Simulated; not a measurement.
Consider the formal loss of a carbene: `CC(F)=C=N` → `[CH2]` (triplet) + `N=C=CF`.

Program: an electronic-structure code. Geometries: PBE0-D4/def2-TZVP. ΔE: electronic, gas phase. CCSD(T)/CBS adds triple-zeta CCSD(T) − MP2 to the extrapolated MP2 energy (def2 sets, frozen cores). This one scheme is used for every species. Functionals use def2-TZVPP. HSE06 is defined as in plane-wave codes. Triplets are unrestricted, without spin–orbit coupling. Each species was taken in one conformer, which may not be the lowest.

CCSD(T)/CBS gives +456.9 kJ/mol.

Another level gave +447.1 kJ/mol. Which?
A. HSE06-D4/def2-TZVPP
B. LC-ωPBE/def2-TZVPP
C. BHLYP/def2-TZVPP
D. BHLYP-D4/def2-TZVPP

B. LC-ωPBE 447.1, BHLYP-D4 438.4, BHLYP 432.4, HSE06-D4 456.4 kJ/mol.

Largest T1 diagnostic among the species: 0.014.

The D4 term adds +8.5 kJ/mol with B3LYP and +4.6 kJ/mol with PBE0; it sums over pairs of atoms, weighted by their polarisabilities, and B3LYP, whose exchange is more repulsive, gets the larger term. From BLYP to BHLYP (50 % exact exchange), in def2-TZVPP and without D4, ΔE moves by −5.0 kJ/mol.

B3LYP here is the variant with VWN-RPA as its local correlation; programs differ in this.

CCSD(T)/CBS has its own doubt, a few kJ/mol and more with outer-core shells, so smaller differences from it don't rank the levels.

Wall times of runs on species here (3 to 9 atoms): LC-wPBE/def2-TZVPP single point (3 runs), 0.55 to 2.8 s each; PBE0-D4/def2-TZVP vibrational analysis (3 runs), 1.9 s to 2.3 min each. They ran on 2 threads of various AMD EPYC, Arm Neoverse and Intel Xeon processors. The hosts were shared, so the times are rough. The program was a development build.
